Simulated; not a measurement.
**Smallest direct gap on the k points sampled of rock-salt RbCl at several levels of theory**

No measured value is used here.

Problem. Put these levels in order of the smallest direct gap on the k points sampled that they give for rock-salt RbCl, smallest first: HSE06, LDA, PBE, PBEsol.

Solution. LDA (4.54 eV), PBEsol (4.84 eV), PBE (4.99 eV), HSE06 (6.28 eV)

Computed values are for a static lattice. Levels without +SOC have no spin–orbit coupling; where heavier elements are present it shifts gaps, mostly down, and can invert bands.  Values are at the measured cell. Cutoffs and k meshes differ between the levels. The program's density-functional and Hartree–Fock values are scalar-relativistic unless marked +SOC, with PAW data made under PBE.
